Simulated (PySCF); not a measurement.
Isomers C₃H₅F:

A. `C/C=C/F`
B. `C=CCF`
C. `InChI=1S/C3H5F/c4-3-1-2-3/h3H,1-2H2`

Spectrum 1. 1H NMR (300 MHz, computed): δ 4.25 (dtt, J = 70.3, 6.9, 2.7 Hz, 1H), 0.80 (m, 2H), 0.47 (m, 2H). 13C{1H} NMR (computed): δ 68.0 (CH, d, J = 289.2 Hz), 6.4 (CH2, d, J = 8.9 Hz).

Spectrum 2. 1H NMR (300 MHz, computed): δ 5.90 (m, 1H), 5.85 (m, 1H), 5.54 (m, 1H), 4.97 (m, 2H). 13C{1H} NMR (computed): δ 142.3 (CH, d, J = 13.5 Hz), 120.3 (CH2, d, J = 15.2 Hz), 83.8 (CH2, d, J = 243.0 Hz).

Spectrum 3. 1H NMR (300 MHz, computed): δ 6.63 (ddq, J = 90.1, 12.2, 2.4 Hz, 1H), 5.44 (ddq, J = 15.5, 12.2, 8.4 Hz, 1H), 1.63 (ddd, J = 8.4, 4.4, 2.4 Hz, 3H). 13C{1H} NMR (computed): δ 158.2 (CH, d, J = 335.3 Hz), 112.1 (CH, d, J = 11.5 Hz), 12.9 (CH3, d, J = 6.8 Hz).

PySCF 2.14.0 with density-fitted response routines calculation with geometry: PBE0-D3(BJ)/def2-SVP, NMR shieldings at PBE0/pcSseg-1/GIAO and B3LYP/pcJ-1 coupling constants; fast rotation and ring inversion assumed for equivalent nuclei, no relativistic terms, in vacuum, single conformer.

Scale: TMS for 1H, 13C (reference shieldings calculated alike). Multiplet labels drop J under 1 Hz and among equivalent protons, and merge close values. Unscaled 3J(H,H) run several per cent high. Vicinal couplings that depend on rotamer populations or ring flexing (ring, CH–CH, X–H and H–F types) are those of the one conformer. One-bond C–F couplings are unscaled and too large by tens of Hz. Shifts are as computed. Against solution values, carbons near 30 ppm lie about +2 ppm off and those near 130 ppm about +5 ppm. Of 1211 compounds with measured shifts, 218 miss one by over three times the rms of a fit or turn the order of signals round; such compounds aren't used in these exercises.

Q: Match each spectrum to its structure.

A: 1–C, 2–B, 3–A.

- Spectrum 1 (C): 2 13C signals; δC 68.0 is a three-membered-ring carbon; δC 6.4 is a three-membered-ring carbon.
- Spectrum 2 (B): 3 13C signals; δC 142.3 is an alkene CH; δC 120.3 is a terminal =CH2 carbon.
- Spectrum 3 (A): 3 13C signals; δC 158.2 is an alkene CH; δC 112.1 is an alkene CH.

Wall-clock times with 9 atoms in the input: PBE0/pcSseg-1 NMR shielding (3 runs), 3.4 to 4.5 s each; B3LYP/pcJ-1 indirect spin-spin coupling (3 runs), 9.9 to 16 s each. They ran on one thread of Arm Neoverse V1 (where recorded). This isn't a like-for-like benchmark. Some hosts were shared, so the times are rough.
